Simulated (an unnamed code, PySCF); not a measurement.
Molecule: C4H5 (charge 0, doublet). It need not be the lowest isomer of its formula. 
Geometry from a B3LYP-D3(BJ)/def2-TZVP (unnamed code) optimisation:
```xyz
9

C      0.8696     1.6652    -0.1227
C      0.1066     0.6301     0.0387
C     -0.6871    -0.4439     0.2069
C     -0.3428    -1.7568    -0.0904
H      1.5364     2.0155     0.6625
H      0.8806     2.2317    -1.0515
H     -1.6792    -0.2534     0.6105
H      0.6296    -2.0016    -0.4934
H     -1.0451    -2.5599     0.0769
```
Charge 0, spin multiplicity 2.

Total electronic energies in hartree. Cores are frozen in the correlated levels unless marked. UHF or UKS for open shells. No spin-orbit coupling. Non-relativistic. Basis-set limits of correlation are two-point, X^-3; Hartree-Fock from the larger set. The bracket is a focal-point correction in the basis named.

The UHF reference is spin-contaminated (<S^2> 0.30 over the pure value in the largest basis). 

```json
[
 {"level": "HF/aug-cc-pVDZ", "program": "unnamed code", "energy (Eh)": "-154.31163"},
 {"level": "HF-D3(BJ)/def2-TZVPD", "program": "PySCF + dftd3", "energy (Eh)": "-154.39970"},
 {"level": "RI-HF/aug-cc-pVTZ", "program": "unnamed code", "energy (Eh)": "-154.34989"},
 {"level": "PBE-D4/def2-TZVPD", "program": "unnamed code + dftd4", "energy (Eh)": "-155.17416"},
 {"level": "BLYP-D4/def2-TZVPD", "program": "unnamed code + dftd4", "energy (Eh)": "-155.32639"},
 {"level": "r2SCAN-D3(BJ)/def2-TZVPD", "program": "unnamed code + dftd3", "energy (Eh)": "-155.28810"},
 {"level": "B3LYP-D3(BJ)/def2-TZVPD", "program": "unnamed code + dftd3", "energy (Eh)": "-155.40036"},
 {"level": "PBE0-D4/def2-TZVP", "program": "unnamed code + dftd4", "energy (Eh)": "-155.18891"},
 {"level": "PBE0-D4/def2-TZVPD", "program": "unnamed code + dftd4", "energy (Eh)": "-155.18935"},
 {"level": "PBE0/def2-QZVPP", "program": "unnamed code", "energy (Eh)": "…"},
 {"level": "r2SCANh/def2-TZVPD", "program": "unnamed code", "energy (Eh)": "-155.27914"},
 {"level": "HSE06-D4/def2-TZVPD", "program": "unnamed code + dftd4", "energy (Eh)": "-155.17975"},
 {"level": "HSE06/def2-TZVPD", "program": "unnamed code", "energy (Eh)": "-155.17592"},
 {"level": "CAM-B3LYP-D3(BJ)/def2-TZVPD", "program": "unnamed code + dftd3", "energy (Eh)": "-155.29241"},
 {"level": "CAM-B3LYP-D4/def2-TZVPD", "program": "unnamed code + dftd4", "energy (Eh)": "-155.29253"},
 {"level": "wB97M-V/def2-TZVPD", "program": "unnamed code", "energy (Eh)": "…"},
 {"level": "wB97X-V/def2-TZVPD", "program": "unnamed code", "energy (Eh)": "-155.32679"},
 {"level": "RI-MP2/CBS(cc-pVTZ,cc-pVQZ)", "program": "unnamed code", "energy (Eh)": "-155.0175"},
 {"level": "SCS-MP2/6-31G*", "program": "unnamed code", "energy (Eh)": "-154.74045"},
 {"level": "CCSD/6-31G*", "program": "unnamed code", "energy (Eh)": "-154.80622"},
 {"level": "CCSD(T)/6-31G*", "program": "unnamed code", "energy (Eh)": "-154.82586"},
 {"level": "CCSD(T)/cc-pVTZ", "program": "unnamed code", "energy (Eh)": "-155.02231"},
 {"level": "RI-MP2/CBS(cc-pVTZ,cc-pVQZ)+[CCSD(T)-MP2]/cc-pVTZ", "program": "unnamed code", "energy (Eh)": "-155.0989"}
]
```

What belongs in the gaps?


- PBE0/def2-QZVPP, energy (Eh): -155.19491
- wB97M-V/def2-TZVPD, energy (Eh): -155.29896
